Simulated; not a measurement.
Results of LDA (plane waves, PAW) for cubic ReO₃.

Input file:

Input:
```yaml
crystal:
  lattice:
    - [3.6474233503, 0.0, 0.0]
    - [0.0, 3.6474233503, 0.0]
    - [0.0, 0.0, 3.6474233503]
  atoms:
    - { symbol: Re, position: [0.0, 0.0, 0.0] }
    - { symbol: O, position: [0.5, 0.0, 0.0] }
    - { symbol: O, position: [0.0, 0.5, 0.0] }
    - { symbol: O, position: [0.0, 0.0, 0.5] }
basis:
  ecutwfc: 520
  ecutrho_ratio: 4
  xc_grid: 2
kpoints:
  mp_grid: { grid: [14, 14, 14] }
hamiltonian:
  xc: lda
  dispersion: none
  pseudopotentials: { kind: paw }
scf:
  occupations: { method: fermi_dirac, width: 0.05 }
  convergence: { dr2_threshold: 0.0000000004 }
output:
  forces: true
  stress: true
  eigenvalues: true
```

Excerpt of the program's output:

```
Crystal: 4 atoms, lattice volume = 48.524 Å³
Basis set: ecut = 520 eV, 1309 PW (Γ), exchange–correlation on 60×60×60 points (8 copies of the dense FFT grid, shifted against one another)
Bands: 21, of which v1, the nominal top of the filled ones, is band 17 counted from 1 (16 counted from 0)
Symmetry: 48 space group operations
Space group: Pm-3m (ITA 221), of the structure as read, at distance tolerance 3.6e-5 Å
k-points: 120 of 2744
Functional: x = slater, c = lda
SCF iter   1: F=—  HF=-12272.607598 eV  |F-HF|=—  |Δ(HF+E_count)|=         —  Δρ=2.18e-2  dr2=2.31e-1
SCF iter   2: F=—  HF=-12272.561362 eV  |F-HF|=—  |Δ(HF+E_count)|=   4.62e-2  Δρ=8.16e-3  dr2=1.37e-2
  ...
SCF iter   7: F=—  HF=-12272.555869 eV  |F-HF|=—  |Δ(HF+E_count)|=   6.69e-7  Δρ=7.02e-7  dr2=1.36e-10
SCF iter   8: F=-12272.555869 eV  HF=-12272.555869 eV  |F-HF|=1.82e-12  |Δ(HF+E_count)|=  3.46e-11  Δρ=3.74e-8  dr2=2.10e-13
SCF 1 converged in 8 iterations: F = -12272.555869 eV  dr2 = 2.10e-13
SCF converged after 8 iterations
Free energy (F): -12272.555869 eV
Internal energy: -12272.544790 eV  (E = F + TS)
E sigma→0 (E₀):  -12272.550330 eV
Fermi energy:    9.269778 eV
--- Forces (eV/Å), atoms counted from 1 ---
  atom   1  Re    -0.00000000    -0.00000000     0.00000000
  atom   2  O      0.00000000    -0.00000000     0.00000000
  atom   3  O      0.00000000    -0.00000000     0.00000000
  atom   4  O      0.00000000     0.00000000    -0.00000000
--- Stress (GPa, compression-positive) ---
       19.505434       0.000000       0.000000
        0.000000      19.505434       0.000000
        0.000000       0.000000      19.505434
  P = ⅓ Tr σ = 19.5054 GPa (195.054 kbar)
```

The cell is one volume of an energy–volume scan, off the minimum.

The PAW data were made under PBE.

The result took very roughly 9 core-seconds.
